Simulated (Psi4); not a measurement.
**CO (carbon monoxide): levels of theory compared**

Aim: a comparison of 4 runs (BP86/6-31G, B3LYP/6-31G*, B97-3/jun-cc-pV(D+d)Z, PBE/cc-pVTZ) of CO (carbon monoxide). 

The results are computed with Psi4 1.11.

2 further runs of the same task are left out: 2 that didn't finish.

## (1) The structure to begin with

CO has 2 atoms, charge 0, and is taken as a singlet. As SMILES, `[C-]#[O+]`. The coordinates come from a PBE0-D4/def2-TZVP relaxation.

Bond lengths: C1–O2 1.123 Å.

## (2) Energy and forces at BP86/6-31G (run 1)

Input file co.in:

```
memory 1600 mb

molecule molecule1 {
  0 1
  C      0.479900    -0.155100     0.247200
  O     -0.479900     0.155100    -0.247200
  units angstrom
  symmetry c1
  no_reorient
  no_com
}

set basis 6-31G
set puream true
set e_convergence 1e-09
set d_convergence 1e-08
set scf_type pk
set dft_radial_points 99
set dft_spherical_points 590

e_tot, wfn = gradient("bp86", return_wfn=True)
oeprop(wfn, "WIBERG_LOWDIN_INDICES", "LOWDIN_CHARGES", "MULLIKEN_CHARGES")
print_variables()
```

Launch:

```console
$ psi4 co.in co.out -n 1
```

co.out:

```text
[...]
  Running in c1 symmetry.
[...]
  Nuclear repulsion =   22.611783293223226
[...]
  Multiplicity = 1
[...]
  Nalpha       = 7
  Nbeta        = 7
[...]
    Number of basis functions: 18
[...]
   @RKS iter   1:  -113.20182096896880   -2.69363e-01   2.10848e-02 ADIIS/DIIS
[...]
   @RKS iter   9:  -113.25778343321792   -1.42109e-13   5.31488e-10 DIIS
[...]
    Orbital Energies [Eh]
    ---------------------
    Doubly Occupied:
       1A    -18.906243     2A    -10.038231     3A     -1.118512
       4A     -0.506522     5A     -0.440464     6A     -0.440464
       7A     -0.318313
[...]
  @RKS Final Energy:  -113.25778343321792
   => Energetics <=
    Nuclear Repulsion Energy =             22.6117832932232261
    One-Electron Energy =                -198.2243867394833501
    Two-Electron Energy =                  76.2547759334691477
    DFT Exchange-Correlation Energy =     -13.8999559204269438
    Empirical Dispersion Energy =           0.0000000000000000
    VV10 Nonlocal Energy =                  0.0000000000000000
    Total Energy =                       -113.2577834332179236
[...]
 Multipole Moments:
 ------------------------------------------------------------------------------------
     Multipole            Electronic (a.u.)      Nuclear  (a.u.)        Total (a.u.)
 ------------------------------------------------------------------------------------
 L = 1.  Multiply by 2.5417464519 to convert [e a0] to [Debye]
 Dipole X            :          1.7770792           -1.8137591           -0.0366799
 Dipole Y            :         -0.5743384            0.5861930            0.0118547
 Dipole Z            :          0.9153865           -0.9342806           -0.0188941
 Magnitude           :                                                    0.0429294
[...]
  -Total Gradient:
     Atom            X                  Y                   Z
    ------   -----------------  -----------------  -----------------
       1       -0.089249023036     0.028844599860    -0.045972824535
       2        0.089249186922    -0.028844652827     0.045972908954
[...]
  Mulliken Charges: (a.u.)
   Center  Symbol    Alpha    Beta     Spin     Total
       1     C     2.92576  2.92576  0.00000  0.14848
       2     O     4.07424  4.07424  0.00000 -0.14848
   Total alpha =  7.00000, Total beta =  7.00000, Total charge =  0.00000
  Lowdin Charges: (a.u.)
   Center  Symbol    Alpha    Beta     Spin     Total
       1     C     2.98190  2.98190  0.00000  0.03620
       2     O     4.01810  4.01810  0.00000 -0.03620
  Total alpha =  7.00000, Total beta =  7.00000, Total charge = -0.00000
[...]
```

It took 2.8 s on 1 thread of AMD EPYC 7B13 (Zen 3), shared host; peak memory 0.25 GiB.

## (3) Energy and gradient at B3LYP/6-31G(d) (Cartesian functions) (run 2)

Input file job.json:

```json
{
  "schema_name": "qcschema_input",
  "schema_version": 1,
  "molecule": {
    "schema_name": "qcschema_molecule",
    "schema_version": 2,
    "symbols": ["C", "O"],
    "geometry": [0.90687957, -0.29309652, 0.4671403, -0.90687957, 0.29309652, -0.4671403],
    "molecular_charge": 0,
    "molecular_multiplicity": 1,
    "fix_symmetry": "c1"
  },
  "driver": "gradient",
  "model": {
    "method": "b3lyp",
    "basis": "6-31G*"
  },
  "keywords": {
    "reference": "rks",
    "puream": false,
    "e_convergence": 1e-09,
    "d_convergence": 1e-08,
    "scf_type": "pk",
    "dft_radial_points": 99,
    "dft_spherical_points": 590,
    "scf_properties": ["LOWDIN_CHARGES", "DIPOLE", "MULLIKEN_CHARGES"]
  }
}
```

Launch:

```console
$ psi4 --qcschema job.json -n 1 --memory 1600MB
```

stdout:

```text
[...]
  Running in c1 symmetry.
[...]
  Nuclear repulsion =   22.611783245024760
[...]
  Multiplicity = 1
[...]
  Nalpha       = 7
  Nbeta        = 7
[...]
    Number of basis functions: 30
[...]
   @RKS iter   1:  -113.26053482074752   -4.16154e-01   1.21869e-02 DIIS/ADIIS
[...]
   @RKS iter   8:  -113.30895397302540   -5.91172e-12   7.16159e-09 DIIS
[...]
    Orbital Energies [Eh]
    ---------------------
    Doubly Occupied:
       1A    -19.257643     2A    -10.299719     3A     -1.166190
       4A     -0.570055     5A     -0.472401     6A     -0.472401
       7A     -0.369977
[...]
  @RKS Final Energy:  -113.30895397302540
   => Energetics <=
    Nuclear Repulsion Energy =             22.6117832450247604
    One-Electron Energy =                -198.5442771862591371
    Two-Electron Energy =                  73.8595177661285902
    DFT Exchange-Correlation Energy =     -11.2359777979195989
    Empirical Dispersion Energy =           0.0000000000000000
    VV10 Nonlocal Energy =                  0.0000000000000000
    Total Energy =                       -113.3089539730253961
[...]
 Multipole Moments:
 ------------------------------------------------------------------------------------
     Multipole            Electronic (a.u.)      Nuclear  (a.u.)        Total (a.u.)
 ------------------------------------------------------------------------------------
 L = 1.  Multiply by 2.5417464519 to convert [e a0] to [Debye]
 Dipole X            :         -0.0000000            0.0000000           -0.0000000
 Dipole Y            :         -0.0000000            0.0000000           -0.0000000
 Dipole Z            :         -0.0403170           -0.0023137           -0.0426307
 Magnitude           :                                                    0.0426307
[...]
  Mulliken Charges: (a.u.)
   Center  Symbol    Alpha    Beta     Spin     Total
       1     C     2.91863  2.91863  0.00000  0.16273
       2     O     4.08137  4.08137  0.00000 -0.16273
   Total alpha =  7.00000, Total beta =  7.00000, Total charge = -0.00000
  Lowdin Charges: (a.u.)
   Center  Symbol    Alpha    Beta     Spin     Total
       1     C     2.98749  2.98749  0.00000  0.02503
       2     O     4.01251  4.01251  0.00000 -0.02503
  Total alpha =  7.00000, Total beta =  7.00000, Total charge = -0.00000
[...]
  -Total Gradient:
     Atom            X                  Y                   Z
    ------   -----------------  -----------------  -----------------
       1        0.000000000000     0.000000000000    -0.036788138542
       2       -0.000000000000     0.000000000000     0.036788354401
[...]
```

The result, in JSON:

```text
{
 "driver": "gradient",
 "model": {
  "method": "b3lyp",
  "basis": "6-31G*"
 },
 "success": true,
 "return_result": [2.4489114517862092e-14, 1.1071365485614456e-14, -0.03678813854175844, -5.975456980781287e-14, 2.54860800650405e-14, 0.036788354400835055],
 "properties": {
  "calcinfo_nbasis": 30,
  "calcinfo_nmo": 30,
  "calcinfo_nalpha": 7,
  "calcinfo_nbeta": 7,
  "calcinfo_natom": 2,
  "nuclear_repulsion_energy": 22.61178324502476,
  "return_energy": -113.3089539730254,
  "return_gradient": [2.4489114517862092e-14, 1.1071365485614456e-14, -0.03678813854175844, -5.975456980781287e-14, 2.54860800650405e-14, 0.036788354400835055],
  "scf_one_electron_energy": -198.54427718625914,
  "scf_two_electron_energy": 73.85951776612859,
  "scf_xc_energy": -11.235977797919599,
  "scf_dipole_moment": [-1.0897001179576008e-16, -2.8994196671849524e-15, -0.042630656091867114],
  "scf_total_energy": -113.3089539730254,
  "scf_total_gradient": [2.4489114517862092e-14, 1.1071365485614456e-14, -0.03678813854175844, -5.975456980781287e-14, 2.54860800650405e-14, 0.036788354400835055],
  "scf_iterations": 8
 }
}
```

It took 3.3 s on 1 thread of AMD EPYC 7B13 (Zen 3), shared host; peak memory 0.3 GiB.

Run 3 isn't shown in full; the table further down has it.

## (4) The energy at PBE/cc-pVTZ (run 4)

Input file calc.dat:

```
memory 1.6 GB

molecule geom {
  0 1
  C
  O 1 R2

  R2 = 1.123331
  symmetry c1
}

set globals {
  basis cc-pVTZ
  puream true
  e_convergence 1e-09
  d_convergence 1e-08
  scf_type pk
  dft_radial_points 99
  dft_spherical_points 590
}

result, w = energy("pbe", return_wfn=True)
print_variables()
```

Launch:

```console
$ psi4 -n 1 calc.dat calc.out
```

calc.out:

```text
[...]
  Running in c1 symmetry.
[...]
  Nuclear repulsion =   22.611773477416719
[...]
  Multiplicity = 1
[...]
  Nalpha       = 7
  Nbeta        = 7
[...]
    Number of basis functions: 60
[...]
   @RKS iter   1:  -113.15026870408344   -3.36968e-01   7.89449e-03 DIIS/ADIIS
[...]
   @RKS iter   9:  -113.22834715367631   -1.70530e-12   5.06793e-09 DIIS
[...]
    Orbital Energies [Eh]
    ---------------------
    Doubly Occupied:
       1A    -18.857969     2A     -9.995258     3A     -1.077258
       4A     -0.515887     5A     -0.434089     6A     -0.434089
       7A     -0.327755
[...]
  @RKS Final Energy:  -113.22834715367631
   => Energetics <=
    Nuclear Repulsion Energy =             22.6117734774167189
    One-Electron Energy =                -198.5515765299163320
    Two-Electron Energy =                  76.4741546065637152
    DFT Exchange-Correlation Energy =     -13.7626987077404195
    Empirical Dispersion Energy =           0.0000000000000000
    VV10 Nonlocal Energy =                  0.0000000000000000
    Total Energy =                       -113.2283471536763102
[...]
 Multipole Moments:
 ------------------------------------------------------------------------------------
     Multipole            Electronic (a.u.)      Nuclear  (a.u.)        Total (a.u.)
 ------------------------------------------------------------------------------------
 L = 1.  Multiply by 2.5417464519 to convert [e a0] to [Debye]
 Dipole X            :          0.0000000            0.0000000            0.0000000
 Dipole Y            :         -0.0000000            0.0000000           -0.0000000
 Dipole Z            :          0.1063625            0.0023137            0.1086762
 Magnitude           :                                                    0.1086762
[...]
```

It took 4.2 s on 1 thread of AMD EPYC 7B13 (Zen 3), shared host; peak memory 0.44 GiB.

## (5) The series

```
run                               level  Cartesian functions            task  energy (Eh)  dipole moment (D)  HOMO energy (eV)  LUMO energy (eV)  wall time
  1                          BP86/6-31G                   no        gradient  -113.257783               0.11             -8.66             -1.81      2.8 s
  2  B3LYP/6-31G* (Cartesian functions)                  yes        gradient  -113.308954               0.11            -10.07             -0.43      3.3 s
  3        B97-3/jun-cc-pV(D+d)Z (ZORA)                   no  polarizability  -113.399390               0.12            -10.87             -0.62      6.6 s
  4                         PBE/cc-pVTZ                   no          energy  -113.228347               0.28             -8.92             -1.79      4.2 s
```

## (6) What came out

| quantity | value |
| --- | --- |
| run 4: total energy | -113.22835 Eh |
| run 4: dipole moment | 0.28 D |
| run 4: HOMO energy | -8.92 eV |
| run 4: LUMO energy | -1.79 eV |
| run 4: HOMO–LUMO gap | 7.13 eV |

The dipole moment (its size) runs from 0.11 D (B3LYP/6-31G*) to 0.28 D (PBE/cc-pVTZ). The two ends differ in method and basis. The HOMO–LUMO gap runs from 6.85 eV (BP86/6-31G) to 10.25 eV (B97-3/jun-cc-pV(D+d)Z). The two ends differ in method and basis and Hamiltonian. Totals of different functionals can't be ranked against each other. All runs together took 17 s, the longest 6.6 s.
